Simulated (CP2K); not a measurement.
# SiNH4 (SMILES [NH][SiH3]): USCS-MP2/cc-pVDZ-DK (ZORA, ngrids 4)

What is the vertical doublet–quartet gap of SiNH4 at USCS-MP2/cc-pVDZ-DK (ZORA, ngrids 4)? 

The calculation is run with CP2K 2026.2.

### Step 1. Starting point

SiNH4 has 6 atoms, charge 0, and is taken as a doublet. SMILES: `[NH][SiH3]`. The coordinates come from a PBE0-D4/def2-TZVP relaxation.

Bond lengths: N1–Si2 1.753 Å, N1–H3 1.023 Å, Si2–H4 1.491 Å, Si2–H5 1.491 Å, Si2–H6 1.481 Å. Angles: N1–Si2–H4 110.8°, N1–Si2–H5 109.1°, N1–Si2–H6 109.3°, Si2–N1–H3 111.9°, H4–Si2–H5 108.6°, H4–Si2–H6 109.5°, H5–Si2–H6 109.5°.

### Step 2. A single-point energy at USCS-MP2/cc-pVDZ-DK (ZORA, ngrids 4)

File molecule.xyz:

```xyz
6

N      0.592100    -0.835200     0.909500
Si    -0.203700     0.347600    -0.110000
H      0.922800    -1.640700     0.372700
H     -1.310600    -0.282300    -0.885500
H      0.789500     0.911800    -1.068900
H     -0.748100     1.434800     0.736200
```

File molecule.inp:

```
&GLOBAL
  PROJECT_NAME molecule
  RUN_TYPE ENERGY
  PRINT_LEVEL MEDIUM
&END GLOBAL
&FORCE_EVAL
  METHOD QUICKSTEP
  &DFT
    BASIS_SET_FILE_NAME ./cc_pvdz_dk.basis
    POTENTIAL_FILE_NAME POTENTIAL
    MULTIPLICITY 2
    UKS T
    &QS
      METHOD GAPW
      EPS_DEFAULT 1.0E-10
    &END QS
    &MGRID
      CUTOFF 220
      REL_CUTOFF 50
      NGRIDS 4
    &END MGRID
    &POISSON
      PERIODIC NONE
      POISSON_SOLVER WAVELET
    &END POISSON
    &SCF
      SCF_GUESS ATOMIC
      EPS_SCF 1.0E-06
      MAX_SCF 60
      ADDED_MOS 3
      &DIAGONALIZATION
        ALGORITHM STANDARD
      &END DIAGONALIZATION
      &MIXING
        METHOD DIRECT_P_MIXING
        ALPHA 0.4
      &END MIXING
    &END SCF
    &XC
      &XC_FUNCTIONAL NONE
      &END XC_FUNCTIONAL
      &HF
        FRACTION 1
        &SCREENING
          EPS_SCHWARZ 1.0E-09
        &END SCREENING
        &MEMORY
          MAX_MEMORY 1050
        &END MEMORY
      &END HF
      &WF_CORRELATION
        &MP2
          METHOD DIRECT_CANONICAL
        &END MP2
        SCALE_S 1.2
        SCALE_T 0.333333
        MEMORY 900
      &END WF_CORRELATION
    &END XC
    &RELATIVISTIC
      METHOD ZORA
      ZORA_TYPE MP
      TRANSFORMATION ATOM
      POTENTIAL FULL
    &END RELATIVISTIC
    &PRINT
      &MOMENTS
        PERIODIC F
        REFERENCE COM
        MAX_MOMENT 1
      &END MOMENTS
      &MO ON
        ENERGIES T
        OCCUPATION_NUMBERS T
        NDIGITS 6
        &EACH
          QS_SCF 0
        &END EACH
        ADD_LAST NUMERIC
      &END MO
      &HIRSHFELD OFF
      &END HIRSHFELD
    &END PRINT
  &END DFT
  &SUBSYS
    &CELL
      ABC 10.1 10.1 10.1
      PERIODIC NONE
    &END CELL
    &TOPOLOGY
      COORD_FILE_NAME molecule.xyz
      COORD_FILE_FORMAT XYZ
      &CENTER_COORDINATES
      &END CENTER_COORDINATES
    &END TOPOLOGY
    &KIND N
      BASIS_SET cc-pVDZ-DK
      POTENTIAL ALL
    &END KIND
    &KIND Si
      BASIS_SET cc-pVDZ-DK
      POTENTIAL ALL
    &END KIND
    &KIND H
      BASIS_SET cc-pVDZ-DK
      POTENTIAL ALL
    &END KIND
  &END SUBSYS
&END FORCE_EVAL
```

Run with:

```
OMP_NUM_THREADS=1 cp2k.psmp -i molecule.inp -o molecule.out
```

Log:

```text
CP2K| version string:                                       CP2K version 2026.2
[...]
 GLOBAL| Method name                                                        CP2K
[...]
 GLOBAL| Run type                                                         ENERGY
[...]
 DFT| Spin unrestricted (spin-polarized) Kohn-Sham calculation               UKS
 DFT| Multiplicity                                                             2
[...]
 DFT| Charge                                                                   0
[...]
 QS| Method:                                                                GAPW
[...]
 QS| Density cutoff [a.u.]:                                                110.0
[...]
 QS| Relative density cutoff [a.u.]:                                        25.0
[...]
                             - Atoms:                                          6
[...]
                             - Spherical basis functions:                     52
[...]
 Number of electrons:                                                         13
[...]
     1 P_Mix/Diag. 0.40E+00    3.0     0.45845631      -346.5577338462 -3.47E+02
[...]
    22 DIIS/Diag.  0.46E-06    0.4     0.00000055      -346.5220309314 -3.30E-12
  *** SCF run converged in    22 steps ***
[...]
  Overlap energy of the core charge distribution:               0.00000023835544
  Self energy of the core charge distribution:               -179.10187982338971
  Core Hamiltonian energy:                                   -168.36328900163522
  Hartree energy:                                              50.22114164974481
  Exchange-correlation energy:                                  0.00000000000000
  Hartree-Fock Exchange energy:                               -28.50223206778292
[...]
  Ideal and single determinant S**2 :                    0.750000       0.758102
[...]
                     Mulliken Population Analysis
 #  Atom  Element  Kind  Atomic population (alpha,beta) Net charge  Spin moment
       1     N        1         4.217180     3.150645    -0.367825     1.066535
       2     Si       2         6.650550     6.730220     0.619230    -0.079670
       3     H        3         0.408255     0.461189     0.130556    -0.052935
       4     H        3         0.580860     0.550801    -0.131661     0.030060
       5     H        3         0.584008     0.544796    -0.128803     0.039212
       6     H        3         0.559148     0.562349    -0.121497    -0.003202
 # Total charge and spin       13.000000    12.000000     0.000000     1.000000
[...]
  Dipole moment [Debye]
    X= -0.1231934E-01 Y= -0.4852759E+00 Z= -0.1349188E+01  Total=      1.4338590
[...]
 ENERGY| Total FORCE_EVAL ( QS ) energy [hartree]           -346.777855113609746
[...]
```

Wall time 19 s (1 thread of Arm Neoverse V1, shared host); peak memory 0.44 GiB.

### Step 3. The quartet at the same level

molecule.xyz is that of step 2.

File job.inp:

```
&GLOBAL
  PROJECT job
  RUN_TYPE ENERGY
  PRINT_LEVEL MEDIUM
&END GLOBAL

&FORCE_EVAL
  METHOD QUICKSTEP
  &DFT
    BASIS_SET_FILE_NAME ./cc_pvdz_dk.basis
    POTENTIAL_FILE_NAME POTENTIAL
    CHARGE 0
    MULTIPLICITY 4
    UNRESTRICTED_KOHN_SHAM T
    &QS
      METHOD GAPW
      EPS_DEFAULT 1.0E-10
    &END QS
    &MGRID
      CUTOFF 220
      REL_CUTOFF 50
      NGRIDS 4
    &END MGRID
    &POISSON
      PERIODIC NONE
      POISSON_SOLVER WAVELET
    &END POISSON
    &SCF
      SCF_GUESS ATOMIC
      EPS_SCF 1.0E-06
      MAX_SCF 60
      ADDED_MOS 3
      &DIAGONALIZATION
        ALGORITHM STANDARD
      &END DIAGONALIZATION
      &MIXING
        METHOD DIRECT_P_MIXING
        ALPHA 0.4
      &END MIXING
    &END SCF
    &XC
      &XC_FUNCTIONAL NONE
      &END XC_FUNCTIONAL
      &HF
        FRACTION 1
        &SCREENING
          EPS_SCHWARZ 1.0E-09
          SCREEN_ON_INITIAL_P F
        &END SCREENING
        &INTERACTION_POTENTIAL
          POTENTIAL_TYPE COULOMB
        &END INTERACTION_POTENTIAL
        &MEMORY
          MAX_MEMORY 1050
        &END MEMORY
      &END HF
      &WF_CORRELATION
        &MP2
          METHOD DIRECT_CANONICAL
        &END MP2
        SCALE_S 1.2
        SCALE_T 0.333333
        MEMORY 900
      &END WF_CORRELATION
    &END XC
    &RELATIVISTIC
      METHOD ZORA
      ZORA_TYPE MP
      TRANSFORMATION ATOM
      POTENTIAL FULL
    &END RELATIVISTIC
    &PRINT
      &MOMENTS
        PERIODIC F
        REFERENCE COM
        MAX_MOMENT 1
      &END MOMENTS
      &MO ON
        ENERGIES T
        OCCUPATION_NUMBERS T
        NDIGITS 6
        &EACH
          QS_SCF 0
        &END EACH
        ADD_LAST NUMERIC
      &END MO
      &HIRSHFELD OFF
      &END HIRSHFELD
    &END PRINT
  &END DFT
  &SUBSYS
    &CELL
      ABC [angstrom] 10.1 10.1 10.1
      PERIODIC NONE
    &END CELL
    &TOPOLOGY
      COORD_FILE_NAME molecule.xyz
      COORD_FILE_FORMAT XYZ
      &CENTER_COORDINATES
      &END CENTER_COORDINATES
    &END TOPOLOGY
    &KIND N
      BASIS_SET cc-pVDZ-DK
      POTENTIAL ALL
    &END KIND
    &KIND Si
      BASIS_SET cc-pVDZ-DK
      POTENTIAL ALL
    &END KIND
    &KIND H
      BASIS_SET cc-pVDZ-DK
      POTENTIAL ALL
    &END KIND
  &END SUBSYS
&END FORCE_EVAL
```

Run with:

```
OMP_NUM_THREADS=1 cp2k.psmp -i job.inp -o job.out
```

Log:

```text
CP2K| version string:                                       CP2K version 2026.2
[...]
 GLOBAL| Method name                                                        CP2K
[...]
 GLOBAL| Run type                                                         ENERGY
[...]
 DFT| Spin unrestricted (spin-polarized) Kohn-Sham calculation               UKS
 DFT| Multiplicity                                                             4
[...]
 DFT| Charge                                                                   0
[...]
 QS| Method:                                                                GAPW
[...]
 QS| Density cutoff [a.u.]:                                                110.0
[...]
 QS| Relative density cutoff [a.u.]:                                        25.0
[...]
                             - Atoms:                                          6
[...]
                             - Spherical basis functions:                     52
[...]
 Number of electrons:                                                         14
[...]
     1 P_Mix/Diag. 0.40E+00    3.1     0.49236181      -346.9154469039 -3.47E+02
[...]
    31 DIIS/Diag.  0.71E-07    0.5     0.00000085      -346.2865455456  1.14E-13
  *** SCF run converged in    31 steps ***
[...]
  Overlap energy of the core charge distribution:               0.00000023835544
  Self energy of the core charge distribution:               -179.10187982338971
  Core Hamiltonian energy:                                   -168.31175101245896
  Hartree energy:                                              50.31999040575447
  Exchange-correlation energy:                                  0.00000000000000
  Hartree-Fock Exchange energy:                               -28.43316447960308
[...]
  Ideal and single determinant S**2 :                    3.750000       3.765085
[...]
                     Mulliken Population Analysis
 #  Atom  Element  Kind  Atomic population (alpha,beta) Net charge  Spin moment
       1     N        1         4.302013     2.417100     0.280887     1.884913
       2     Si       2         7.297571     6.621085     0.081344     0.676486
       3     H        3         0.804498     0.388893    -0.193391     0.415605
       4     H        3         0.538710     0.502012    -0.040721     0.036698
       5     H        3         0.541929     0.505022    -0.046951     0.036906
       6     H        3         0.515280     0.565888    -0.081168    -0.050608
 # Total charge and spin       14.000000    11.000000     0.000000     3.000000
[...]
  Dipole moment [Debye]
    X=  0.3856504E+00 Y= -0.2878238E+00 Z=  0.1498455E+01  Total=      1.5738283
[...]
 ENERGY| Total FORCE_EVAL ( QS ) energy [hartree]           -346.516597300386536
[...]
```

It took 23 s on 1 thread of Arm Neoverse V1, shared host; peak memory 0.44 GiB.

### Step 4. Results

Level: USCS-MP2/cc-pVDZ-DK (ZORA, ngrids 4).

| quantity | value |
| --- | --- |
| doublet: total energy | -346.77786 Eh |
| doublet: dipole moment (of the density that the program reports) | 1.43 D |
| doublet: HOMO energy (Hartree–Fock orbitals) (highest over α and β) | -11.34 eV |
| doublet: LUMO energy (Hartree–Fock orbitals) (lowest over α and β) | 2.24 eV |
| doublet: correlation energy | -255.8 mEh |
| doublet: ⟨S²⟩ of the reference determinant | 0.758 |
| quartet: total energy | -346.51660 Eh |
| quartet: dipole moment (of the density that the program reports) | 1.57 D |
| quartet: HOMO energy (Hartree–Fock orbitals) (highest over α and β) | -3.14 eV |
| quartet: LUMO energy (Hartree–Fock orbitals) (lowest over α and β) | -0.56 eV |
| quartet: correlation energy | -230.1 mEh |
| quartet: ⟨S²⟩ of the reference determinant | 3.765 |
| vertical energy of the quartet above the doublet | 7.109 eV |

At this shape the quartet lies 7.11 eV (686 kJ/mol) above the doublet.
